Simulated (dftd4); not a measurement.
CH$_{4}$, triplet, at the geometry of the source list (a higher spin typed on purpose: for a closed-shell molecule this is an excited state); D4 for blyp in dftd4.

Here is a job for dftd4.
```
$ dftd4 mol.xyz --func blyp --charge 0 --json dftd4.json --noedisp

# file mol.xyz
5

C     -0.00000000    -0.00000000     0.00000000
H     -0.70640000    -0.28200000    -0.76870000
H      0.11510000     1.07520000     0.00700000
H     -0.36470000    -0.32970000     0.96310000
H      0.95600000    -0.46350000    -0.20140000
```

Task: Predict the main parts of the log of this dftd4 run.

Result: 
```
                    ____  _____ _____     ____  _  _
      -------------|  _ \|  ___|_   _|---|  _ \| || |------------
     |             | | | | |_    | | ___ | | | | || |_           |
     |             | |_| |  _|   | ||___|| |_| |__   _|          |
     |             |____/|_|     |_|     |____/   |_|            |
     |             ===================================           |
     |            E. Caldeweyher, S. Ehlert & S. Grimme          |
     |          Mulliken Center for Theoretical Chemistry        |
     |                    University of Bonn                     |
      -----------------------------------------------------------

Rational (Becke-Johnson) damping: blyp-D4-ATM
---------------------
  s6         1.0000
  s8         2.3408
  s9         1.0000
  a1         0.4449
  a2         4.0933
 alp        16.0000
--------------------

Dispersion energy:      -2.0973719835746E-03 Eh

[Info] JSON dump of results written to 'dftd4.json'
```
